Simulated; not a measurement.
Stretching the O1–H2 bond and 1 like it together in H2O (SMILES O) (multiplicity 1 held, fragments rigid). Energies count from the point at 0.963 Å.
Geometry at that point (charge 0, multiplicity 1):
```
atom    x (Å)    y (Å)   z (Å)
----  -------  -------  ------
O     -0.0006   0.1169  0.0000
H     -0.7628  -0.4711  0.0000
H      0.7672  -0.4639  0.0000
```

| level | energy at R = 3.081 Å (eV) | minus FCI/6-31G | cost |
|---|---|---|---|
| R-HF/6-31G | 18.506 | 10.763 | - |
| U-HF/6-31G | 5.636 | -2.107 | - |
| R-MP2/6-31G | 7.502 | -0.241 | - |
| U-MP2/6-31G | 7.767 | 0.024 | - |
| R-SCS-MP2/6-31G | 6.781 | -0.962 | - |
| U-SCS-MP2/6-31G | 7.818 | 0.075 | - |
| R-CCSD/6-31G | 7.044 | -0.699 | - |
| U-CCSD/6-31G | 7.726 | -0.016 | - |
| R-CCSD(T)/6-31G | 5.115 | -2.628 | ×1 |
| U-CCSD(T)/6-31G | 7.744 | 0.001 | - |
| R-CCSDT/6-31G | 6.531 | -1.212 | - |
| R-CCSDT(Q)/6-31G | 11.309 | 3.566 | ×2 |
| FCI/6-31G | 7.743 | 0.000 | - |

 Full CI is exact for the correlated electrons in its own basis alone.

The rows run from 5.115 (R-CCSD(T)/6-31G) to 18.506 eV (R-HF/6-31G). At this length coupled cluster on a closed-shell reference breaks down: R-CCSD, R-CCSD(T) and R-CCSDT end too low and R-CCSDT(Q) too high, which is a failure of the method and not the true energy of stretching the bonds (7.743 eV by full CI in this basis).

Restricted levels (R-, RO-) in cc, def2 and unpolarised 6-31G sets keep to the state of the molecule at rest, though at 3.081 Å a lower restricted Hartree–Fock solution exists. U- levels take the lowest unrestricted solution at each point, which mixes spins at long bonds. Full CI gives the lowest state of the spin. Levels need not reach the same state.

Frozen-core correlation.

Doubts at one or more of the structures used: a restricted determinant that unrestricted orbitals would lower (R-HF/6-31G, R-MP2/6-31G, R-SCS-MP2/6-31G, R-CCSD/6-31G, R-CCSD(T)/6-31G, R-CCSDT/6-31G, R-CCSDT(Q)/6-31G); a spin-contaminated determinant (U-HF/6-31G, U-MP2/6-31G, U-SCS-MP2/6-31G, U-CCSD/6-31G, U-CCSD(T)/6-31G); other coupled-cluster roots lie near (R-CCSD/6-31G, R-CCSD(T)/6-31G, R-CCSDT/6-31G, R-CCSDT(Q)/6-31G); T1 above 0.05 (R-CCSD/6-31G, R-CCSD(T)/6-31G, R-CCSDT/6-31G, R-CCSDT(Q)/6-31G).

The values were computed with an electronic-structure code. Values without a source in brackets are computed.

Costs are rough ratios of core time to R-CCSD(T)/6-31G (about 0.8 s over the structures, on one shared machine); a dash marks a level with no comparable run of its own.
